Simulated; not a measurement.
Program: an electronic-structure code.

The input (input.yaml):

```yaml
crystal:
  periodic: [false, false, false]
  atoms:
    - { symbol: C, position_ang: [-0.713284, 0.749838, -0.788004] }
    - { symbol: "N", position_ang: [0.453484, 0.315583, -0.564286] }
    - { symbol: C, position_ang: [0.625287, -0.566195, 0.568279] }
    - { symbol: H, position_ang: [-1.590915, 0.493574, -0.17263] }
    - { symbol: H, position_ang: [-0.878424, 1.417623, -1.634812] }
    - { symbol: H, position_ang: [-0.303222, -0.76763, 1.127143] }
    - { symbol: H, position_ang: [1.043565, -1.515091, 0.216366] }
    - { symbol: H, position_ang: [-0.563284, 0.849838, -0.788004] }
basis:
  gaussian: { orbitals: "6-31G*" }
hamiltonian:
  xc: r2scanh
  dispersion: d4
md:
  timestep: 1.0
  n_steps: 25
  ensemble: nvt_langevin
  temperature: 100.0
  initial_velocities: maxwell_boltzmann
  seed: 275568
  friction: 0.001
scf:
  lower_state_search: "off"
```

Run as:

```bash
$ dft run input.yaml --threads 1 --pin off --max-ram 2048MiB --backend cpu --events-out ev --progress --plain --runs-dir out
```

**Question.** What happens when this is run, and what is wrong with the input?

**Answer.** The last atom was typed 0.18 Å from the first. The program accepted the input, but its numbers aren't properties of this system. The calculation hadn't finished when its time ran out.

```
md step     0: t =     0.00 fs  T =    87.5 K  F+E_penalty+E_count = -3405.23379079 eV  E_kin = 0.090482 eV  (17 SCF iters)
md step     1: t =     1.00 fs  T = 4979991.0 K  F+E_penalty+E_count = -3621.01635946 eV  E_kin = 5149.709004 eV  (45 SCF iters)
md step     2: t =     2.00 fs  T = 4975849.8 K  F+E_penalty+E_count = -3625.06267461 eV  E_kin = 5145.426671 eV  (36 SCF iters)
md step     3: t =     3.00 fs  T = 4962218.8 K  F+E_penalty+E_count = -3620.82092716 eV  E_kin = 5131.331132 eV  (43 SCF iters)
md step     4: t =     4.00 fs  T = 4950856.8 K  F+E_penalty+E_count = -3619.25338634 eV  E_kin = 5119.581965 eV  (60 SCF iters)
md step     5: t =     5.00 fs  T = 4940851.8 K  F+E_penalty+E_count = -3618.99432356 eV  E_kin = 5109.235983 eV  (99 SCF iters)
md step     6: t =     6.00 fs  T = 4930629.3 K  F+E_penalty+E_count = -3619.34869926 eV  E_kin = 5098.665122 eV  (63 SCF iters)
md step     7: t =     7.00 fs  T = 4921535.4 K  F+E_penalty+E_count = -3619.74419479 eV  E_kin = 5089.261309 eV  (62 SCF iters)
md step     8: t =     8.00 fs  T = 4912137.7 K  F+E_penalty+E_count = -3620.09004597 eV  E_kin = 5079.543309 eV  (60 SCF iters)
md step     9: t =     9.00 fs  T = 4901926.6 K  F+E_penalty+E_count = -3620.45973588 eV  E_kin = 5068.984253 eV  (75 SCF iters)
md step    10: t =    10.00 fs  T = 4893014.9 K  F+E_penalty+E_count = -3621.03376385 eV  E_kin = 5059.768819 eV  (108 SCF iters)
md step    11: t =    11.00 fs  T = 4883422.8 K  F+E_penalty+E_count = -3621.89499923 eV  E_kin = 5049.849770 eV  (112 SCF iters)
md step    12: t =    12.00 fs  T = 4874119.0 K  F+E_penalty+E_count = -3622.62914335 eV  E_kin = 5040.228929 eV  (95 SCF iters)
md step    13: t =    13.00 fs  T = 4863954.8 K  F+E_penalty+E_count = -3622.17557809 eV  E_kin = 5029.718372 eV  (111 SCF iters)
md step    14: t =    14.00 fs  T = 4852529.2 K  F+E_penalty+E_count = -3620.73873310 eV  E_kin = 5017.903366 eV  (118 SCF iters)
md step    15: t =    15.00 fs  T = 4841788.3 K  F+E_penalty+E_count = -3620.11857221 eV  E_kin = 5006.796359 eV  (123 SCF iters)
md step    16: t =    16.00 fs  T = 4832359.1 K  F+E_penalty+E_count = -3619.81388199 eV  E_kin = 4997.045854 eV  (131 SCF iters)
md step    17: t =    17.00 fs  T = 4822489.6 K  F+E_penalty+E_count = -3619.47126365 eV  E_kin = 4986.839972 eV  (165 SCF iters)
md step    18: t =    18.00 fs  T = 4811964.4 K  F+E_penalty+E_count = -3619.06939071 eV  E_kin = 4975.956153 eV  (131 SCF iters)
md step    19: t =    19.00 fs  T = 4801934.9 K  F+E_penalty+E_count = -3618.76516763 eV  E_kin = 4965.584768 eV  (69 SCF iters)
Error: SIGTERM received: run cancelled behind 406 evaluations of the mean field
```

The r2SCANh-D4/6-31G* dynamics run behind this (8 atoms in its input) was stopped at its time limit after 90 s of wall time on one thread of Arm Neoverse V2, with a peak memory of 0.12 GiB. The host was shared, and the program was a development build.
